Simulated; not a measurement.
Geometry optimisation, RKS PBE/STO-3G.

input.yaml

```yaml
crystal:
  periodic: [false, false, false]
  atoms:
    - { symbol: C, position_ang: [-0.0586, -2.4729, 0.0039] }
    - { symbol: S, position_ang: [0.7739, -1.0785, -0.8186] }
    - { symbol: C, position_ang: [0.0895, 0.3012, 0.1658] }
    - { symbol: F, position_ang: [-1.1619, 0.2115, 0.215] }
    - { symbol: C, position_ang: [0.5097, 1.6325, -0.4592] }
    - { symbol: S, position_ang: [-0.0757, 3.049, 0.5839] }
    - { symbol: H, position_ang: [-1.1589, -2.317, -0.1435] }
    - { symbol: H, position_ang: [0.2425, -3.3602, -0.459] }
    - { symbol: H, position_ang: [0.1307, -2.4352, 1.1018] }
    - { symbol: H, position_ang: [0.5054, 0.2092, 1.2256] }
    - { symbol: H, position_ang: [1.5832, 1.7345, -0.5244] }
    - { symbol: H, position_ang: [0.066, 1.7638, -1.4111] }
    - { symbol: H, position_ang: [-1.4255, 2.7275, 0.5346] }
basis:
  gaussian: { orbitals: STO-3G }
hamiltonian:
  xc: pbe
relax:
  f_tol: 0.02
  max_steps: 40
scf:
  lower_state_search: "off"
```

Command:

```bash
$ dft run input.yaml --threads 1 --pin off --max-ram 2048MiB --backend cpu --events-out ev --progress --plain --runs-dir out
```

Question: Where does it end, and by what steps?

Answer: The run converged. Limits of this set-up: minimal basis. After 14 steps the energy has fallen by 1.155 eV; H12 moved furthest, 0.52 Å. The start is strongly strained (largest force component 10 eV/Å).

```tsv
step	energy less start (eV)	largest force component (eV/Å)	accepted
0	0.0000	10.200	yes
1	-0.9695	2.508	yes
2	-1.0793	0.611	yes
3	-1.0962	0.270	yes
4	-1.1031	0.161	yes
5	-1.1114	0.171	yes
6	-1.1157	0.133	yes
7	-1.1253	0.141	yes
8	-1.1304	0.573	yes
9	-1.1481	0.148	yes
10	-1.1512	0.167	yes
11	-1.1541	0.090	yes
12	-1.1548	0.040	yes
13	-1.1550	0.023	yes
14	-1.1551	0.014	yes
```

```xyz
13
Properties=species:S:1:pos:R:3
C -0.063 -2.403 0.009
S 0.349 -0.993 -1.081
C -0.023 0.351 0.125
F -1.434 0.531 0.319
C 0.615 1.713 -0.394
S -0.297 3.121 0.339
H -1.132 -2.411 0.299
H 0.149 -3.336 -0.545
H 0.549 -2.404 0.934
H 0.417 0.092 1.130
H 1.685 1.733 -0.105
H 0.573 1.726 -1.507
H -1.368 2.245 0.492
```

Time of the run: 33 s on 1 CPU thread of a shared host.
